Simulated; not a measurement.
C4H4S (`C=C1C=C1S`). The species carries charge 0 and has multiplicity 1.

Cartesian coordinates in Å:
```
C 0.301 -1.204 1.086
C -0.226 -0.411 0.164
C -1.226 -0.005 -0.766
C -0.152 0.760 -0.663
S 0.691 2.147 -1.167
H 1.264 -0.980 1.526
H -0.223 -2.090 1.420
H -2.180 -0.180 -1.235
H 1.752 1.964 -0.365
```

**Question.** List the harmonic frequencies (cm⁻¹, unscaled) at PBE0-D4/def2-TZVP. (An estimate is asked.)

**Answer.** Computed: 173, 225, 331, 430, 526, 578, 699, 751, 754, 863, 960, 1055, 1062, 1123, 1447, 1634, 1880, 2707, 3173, 3261, 3293.

**Question.** Is this a minimum?

**Answer.** Yes, all 21 modes are real.

**Question.** Give the ideal-gas thermochemistry at 298.15 K and 1 bar (rigid rotor, harmonic oscillator; point group Cs, symmetry number 1).

**Answer.** Zero-point energy 161.0 kJ/mol; H(298) − E = 178.0 kJ/mol; entropy 310.5 J/(mol·K), of which translation 164.1, rotation 109.4, vibration 37.0; G(298) − E = 85.4 kJ/mol.

Wall times of runs on this molecule (9 atoms): PBE0-D4/def2-TZVP relaxation, 31 s; PBE0-D4/def2-TZVP vibrational analysis, 2.9 min. They ran on 2 threads of Arm Neoverse V1. The hosts were shared with other jobs. The program was a development build.
